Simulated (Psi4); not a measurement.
**DSD-PBEP86/6-31G(d) (density fitting for correlation, spherical functions) run of C3H7F (1-fluoropropane)**

What is the vertical ionisation energy of C3H7F (1-fluoropropane) at DSD-PBEP86/6-31G* (density fitting for correlation, spherical functions)? The job is set up through a QCSchema input.

The results are computed with Psi4 1.11.

6 further runs of the same task are left out: 2 that didn't finish, 4 set aside as unsound or not needed.

## 1. Starting point

The species is C3H7F (11 atoms), meant as a singlet with charge 0. As SMILES, `CCCF`. Geometry: relaxed at PBE0-D4/def2-TZVP. This is one conformer, not always the lowest.

Bond lengths: C1–C2 1.519 Å, C2–C3 1.507 Å, C3–F4 1.387 Å, C1–H5 1.091 Å, C1–H6 1.092 Å, C1–H7 1.094 Å, C2–H8 1.095 Å, C2–H9 1.096 Å, C3–H10 1.096 Å, C3–H11 1.094 Å. Some angles: C1–C2–C3 113.2°, C2–C3–F4 110.4°, C1–C2–H8 110.4°, C1–C2–H9 110.4°, C3–C2–H8 108.6°, C3–C2–H9 107.4°, C2–C1–H5 110.9°, C2–C1–H6 111.2°, C2–C1–H7 111.1°, C2–C3–H10 111.3°.

## 2. A single-point energy at DSD-PBEP86/6-31G(d) (density fitting for correlation, spherical functions)

c3h7f.json

```json
{
 "schema_name": "qcschema_input",
 "schema_version": 1,
 "molecule": {
  "schema_name": "qcschema_molecule",
  "schema_version": 2,
  "symbols": ["C", "C", "C", "F", "H", "H", "H", "H", "H", "H", "H"],
  "geometry": [-0.54732138, 2.35350271, -0.29088554, 0.89136492, -0.08482981, -0.7617675, 0.01593039, -2.23739794, 0.88463749, -2.49014881, -2.81436912, 0.37715154, -2.56460402, 2.09340081, -0.63290707, 0.11837244, 3.86365845, -1.52884513, -0.31458271, 2.98894202, 1.66188185, 0.71492119, -0.65537592, -2.74242724, 2.91301282, 0.18755532, -0.40396675, 0.13829016, -1.74589907, 2.89224473, 1.12476499, -3.94920635, 0.54490253],
  "molecular_charge": 0,
  "molecular_multiplicity": 1,
  "fix_symmetry": "c1"
 },
 "driver": "energy",
 "model": {
  "method": "dsd-pbep86",
  "basis": "6-31G*"
 },
 "keywords": {
  "puream": true,
  "e_convergence": 1e-09,
  "d_convergence": 1e-08,
  "scf_type": "pk",
  "dft_radial_points": 99,
  "dft_spherical_points": 590,
  "num_frozen_docc": 4
 }
}
```

Command:

```console
psi4 --qcschema c3h7f.json -n 1 --memory 2200MB
```

stdout:

```text
[...]
  Running in c1 symmetry.
[...]
  Nuclear repulsion =  130.744369179972807
[...]
  Multiplicity = 1
[...]
  Nalpha       = 17
  Nbeta        = 17
[...]
    Number of basis functions: 70
[...]
   @RKS iter   1:  -217.50723502809765   -6.11211e-01   5.98392e-03 ADIIS/DIIS
[...]
   @RKS iter  11:  -217.60338597922734   -1.71951e-10   3.71030e-09 DIIS
[...]
    Orbital Energies [Eh]
    ---------------------
    Doubly Occupied:
       1A    -25.701003     2A    -10.927503     3A    -10.857190
       4A    -10.844223     5A     -1.436829     6A     -0.975901
       7A     -0.853197     8A     -0.744058     9A     -0.624141
      10A     -0.621430    11A     -0.581620    12A     -0.542395
      13A     -0.508142    14A     -0.482361    15A     -0.446533
      16A     -0.431103    17A     -0.428755
[...]
  @RKS Final Energy:  -217.60338597922734
   => Energetics <=
    Nuclear Repulsion Energy =            130.7443691799728072
    One-Electron Energy =                -556.6922919450157679
    Two-Electron Energy =                 216.7260376316499730
    DFT Exchange-Correlation Energy =      -8.3815008458343634
    Empirical Dispersion Energy =           0.0000000000000000
    VV10 Nonlocal Energy =                  0.0000000000000000
    Total Energy =                       -217.6033859792273404
[...]
 Multipole Moments:
 ------------------------------------------------------------------------------------
     Multipole            Electronic (a.u.)      Nuclear  (a.u.)        Total (a.u.)
 ------------------------------------------------------------------------------------
 L = 1.  Multiply by 2.5417464519 to convert [e a0] to [Debye]
 Dipole X            :         -3.5633254            4.2568865            0.6935611
 Dipole Y            :         -4.9690398            5.1952610            0.2262212
 Dipole Z            :          0.6014526           -0.5286460            0.0728066
 Magnitude           :                                                    0.7331465
[...]
```

The result, in JSON:

```text
{
 "driver": "energy",
 "model": {
  "method": "dsd-pbep86",
  "basis": "6-31G*"
 },
 "success": true,
 "return_result": -217.8978022582847,
 "properties": {
  "calcinfo_nbasis": 70,
  "calcinfo_nmo": 70,
  "calcinfo_nalpha": 17,
  "calcinfo_nbeta": 17,
  "calcinfo_natom": 11,
  "nuclear_repulsion_energy": 130.7443691799728,
  "return_energy": -217.8978022582847,
  "scf_one_electron_energy": -556.6922919450158,
  "scf_two_electron_energy": 216.72603763164997,
  "scf_xc_energy": -8.381500845834363,
  "scf_dipole_moment": [0.6935610554881215, 0.22622124158717494, 0.07280663949001054],
  "scf_total_energy": -217.60338597922734,
  "scf_iterations": 11
 }
}
```

It took 11 s on 1 thread of Intel Xeon 6975P-C (Granite Rapids), shared host; peak memory 1.4 GiB.

## 3. The doublet cation, same level

job.json

```json
{
 "schema_name": "qcschema_input",
 "schema_version": 1,
 "molecule": {
  "schema_name": "qcschema_molecule",
  "schema_version": 2,
  "symbols": ["C", "C", "C", "F", "H", "H", "H", "H", "H", "H", "H"],
  "geometry": [-0.54732138, 2.35350271, -0.29088554, 0.89136492, -0.08482981, -0.7617675, 0.01593039, -2.23739794, 0.88463749, -2.49014881, -2.81436912, 0.37715154, -2.56460402, 2.09340081, -0.63290707, 0.11837244, 3.86365845, -1.52884513, -0.31458271, 2.98894202, 1.66188185, 0.71492119, -0.65537592, -2.74242724, 2.91301282, 0.18755532, -0.40396675, 0.13829016, -1.74589907, 2.89224473, 1.12476499, -3.94920635, 0.54490253],
  "molecular_charge": 1,
  "molecular_multiplicity": 2,
  "fix_symmetry": "c1",
  "fix_com": true,
  "fix_orientation": true
 },
 "driver": "energy",
 "model": {
  "method": "dsd-pbep86",
  "basis": "6-31G*"
 },
 "keywords": {
  "reference": "uks",
  "puream": true,
  "e_convergence": 1e-09,
  "d_convergence": 1e-08,
  "scf_type": "pk",
  "dft_radial_points": 99,
  "dft_spherical_points": 590,
  "num_frozen_docc": 4,
  "maxiter": 100
 }
}
```

Command:

```console
psi4 --qcschema job.json -n 1 --memory 2200MB
```

stdout:

```text
[...]
  Running in c1 symmetry.
[...]
  Nuclear repulsion =  130.744369179972807
[...]
  Multiplicity = 2
[...]
  Nalpha       = 17
  Nbeta        = 16
[...]
    Number of basis functions: 70
[...]
   @UKS iter   1:  -217.07647460366678   -1.80451e-01   5.28574e-03 DIIS/ADIIS
[...]
   @UKS iter  40:  -217.15884004157692   -1.37845e-11   6.00006e-09 DIIS
[...]
   @S^2 Observed:                7.588429025E-01
[...]
    Orbital Energies [Eh]
    ---------------------
    Alpha Occupied:
       1A    -25.972105     2A    -11.204796     3A    -11.145400
       4A    -11.104183     5A     -1.699412     6A     -1.258974
       7A     -1.123406     8A     -1.016966     9A     -0.900567
      10A     -0.882919    11A     -0.846489    12A     -0.808314
      13A     -0.770822    14A     -0.748132    15A     -0.721056
      16A     -0.700691    17A     -0.685961
    Alpha Virtual:
      18A     -0.037109    19A     -0.008540    20A      0.004694
      21A      0.019981    22A      0.033286    23A      0.047305
      24A      0.072208    25A      0.086034    26A      0.089059
[...]
  @UKS Final Energy:  -217.15884004157692
   => Energetics <=
    Nuclear Repulsion Energy =            130.7443691799728072
    One-Electron Energy =                -547.8071711139211857
    Two-Electron Energy =                 208.1687416910715456
    DFT Exchange-Correlation Energy =      -8.2647797987000757
    Empirical Dispersion Energy =           0.0000000000000000
    VV10 Nonlocal Energy =                  0.0000000000000000
    Total Energy =                       -217.1588400415769229
[...]
 Multipole Moments:
 ------------------------------------------------------------------------------------
     Multipole            Electronic (a.u.)      Nuclear  (a.u.)        Total (a.u.)
 ------------------------------------------------------------------------------------
 L = 1.  Multiply by 2.5417464519 to convert [e a0] to [Debye]
 Dipole X            :         18.8692708          -18.1213208            0.7479500
 Dipole Y            :         22.1450823          -22.3585971           -0.2135147
 Dipole Z            :         -2.0380580            2.1771535            0.1390955
 Magnitude           :                                                    0.7901679
[...]
```

The result, in JSON:

```text
{
 "driver": "energy",
 "model": {
  "method": "dsd-pbep86",
  "basis": "6-31G*"
 },
 "success": true,
 "return_result": -217.46064463168003,
 "properties": {
  "calcinfo_nbasis": 70,
  "calcinfo_nmo": 70,
  "calcinfo_nalpha": 17,
  "calcinfo_nbeta": 16,
  "calcinfo_natom": 11,
  "nuclear_repulsion_energy": 130.7443691799728,
  "return_energy": -217.46064463168003,
  "scf_one_electron_energy": -547.8071711139212,
  "scf_two_electron_energy": 208.16874169107155,
  "scf_xc_energy": -8.264779798700076,
  "scf_dipole_moment": [0.7479499593081087, -0.21351473248453345, 0.13909552665701597],
  "scf_total_energy": -217.15884004157692,
  "scf_iterations": 40
 }
}
```

It took 46 s on 1 thread of Intel Xeon 6975P-C (Granite Rapids), shared host; peak memory 1.4 GiB.

## 4. What came out

At DSD-PBEP86/6-31G* (density fitting for correlation, spherical functions), 4 core orbitals frozen:

| quantity | value |
| --- | --- |
| singlet C3H7F: total energy | -217.89780 Eh |
| singlet C3H7F: HOMO energy (SCF part's orbitals) | -11.67 eV |
| singlet C3H7F: LUMO energy (SCF part's orbitals) | 4.99 eV |
| singlet C3H7F: HOMO–LUMO gap (SCF part's orbitals) | 16.65 eV |
| doublet cation: total energy | -217.46064 Eh |
| doublet cation: HOMO energy (SCF part's orbitals) (highest over α and β) | -18.09 eV |
| doublet cation: LUMO energy (SCF part's orbitals) (lowest over α and β) | -12.43 eV |
| doublet cation: ⟨S²⟩ | 0.759 |
| vertical ionisation energy (to the doublet cation) | 11.896 eV |

**Reading.** The vertical ionisation energy comes to 11.90 eV (274 kcal/mol). The negative HOMO energy of the first species, 11.67 eV, lies 0.23 eV below that difference.
